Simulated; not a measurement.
The input, for the program:

```yaml
crystal:
  periodic: [false, false, false]
  atoms:
    - {symbol: Al, position_ang: [0.000000, 0.000000, 0.000000]}
    - {symbol: H, position_ang: [0.000000, 0.000000, 5.761000]}
basis:
  gaussian: {orbitals: def2-mTZVP}
total_charge: -1
magnetization: {spin_polarized: false, initial_magnetization: 1}
hamiltonian: {pseudopotentials: {relativity: scalar}}
correlation: {method: fic_mrcisd_q, electrons: valence, active_space: {window: {electrons: 1, orbitals: 2}}}
```

```sh
$ dft run in.yaml --threads 1 --pin off --events-out ev --progress --plain --max-ram 2393MiB
```

Log:

```
228 factors; integrals over basis functions are off by at most 2.3e-4 eV
mean field evaluation 1: about -6604.3627 eV, gradient 8.7e0 eV
mean field evaluation 2: about -6604.3635 eV, gradient 8.7e0 eV
mean field evaluation 4: about -6604.7498 eV, gradient 7.5e0 eV
mean field evaluation 8: about -6605.1698 eV, gradient 2.1e0 eV
mean field evaluation 16: about -6604.9781 eV, gradient 3.3e0 eV
mean field evaluation 32: about -6604.4950 eV, gradient 4.9e-1 eV
mean field evaluation 64: about -6604.5045 eV, gradient 1.1e-1 eV
mean field evaluation 96: about -6605.0273 eV, gradient 4.7e-6 eV
mean field evaluation 128: about -6605.0989 eV, gradient 3.5e0 eV
mean field -6605.21559810 eV, -242.7371960542 hartree, gradient 6.7e-6 eV, S^2 0.750000; 12 other end points of the search recorded, 0 dependent functions left out
reference -6605.21559810 eV, -242.7371960542 hartree; 8, 7 occupied and 17, 18 virtual orbitals, 228 factors
state -6605.21559810 eV, -242.7371960542 hartree
contracted CI cycle   1: correlation 0.00000000 eV, 0.0000000000 hartree, residual 6.79e0 eV
contracted CI cycle   2: correlation -1.39225341 eV, -0.0511643691 hartree, residual 1.93e0 eV
contracted CI cycle   3: correlation -1.47204788 eV, -0.0540967617 hartree, residual 7.81e-1 eV
contracted CI cycle   4: correlation -1.49601328 eV, -0.0549774740 hartree, residual 3.98e-1 eV
contracted CI cycle   5: correlation -1.50257006 eV, -0.0552184311 hartree, residual 2.30e-1 eV
contracted CI cycle   6: correlation -1.50571620 eV, -0.0553340497 hartree, residual 2.12e-1 eV
contracted CI cycle   7: correlation -1.50793436 eV, -0.0554155655 hartree, residual 1.41e-1 eV
contracted CI cycle   8: correlation -1.50841724 eV, -0.0554333111 hartree, residual 6.31e-2 eV
contracted CI cycle   9: correlation -1.50853984 eV, -0.0554378166 hartree, residual 2.57e-2 eV
contracted CI cycle  10: correlation -1.50855356 eV, -0.0554383210 hartree, residual 8.41e-3 eV
contracted CI cycle  11: correlation -1.50855546 eV, -0.0554383906 hartree, residual 3.70e-3 eV
contracted CI cycle  12: correlation -1.50855573 eV, -0.0554384004 hartree, residual 1.42e-3 eV
contracted CI cycle  13: correlation -1.50855577 eV, -0.0554384021 hartree, residual 4.90e-4 eV
state -6605.21559810 eV, -242.7371960542 hartree; corrected -6606.86735669 eV, -242.7978970628 hartree
WARN: 1 active orbitals are nearly empty or full. The corrections depend on them more than the energy does, and are more stable in an active space without them
Total energy: -6606.86735669 eV, -242.7978970628 hartree
Relativity: scalar
```

Ran on 1 thread of Arm Neoverse V2, shared host: 0.64 s wall, 0.16 GiB peak host memory.
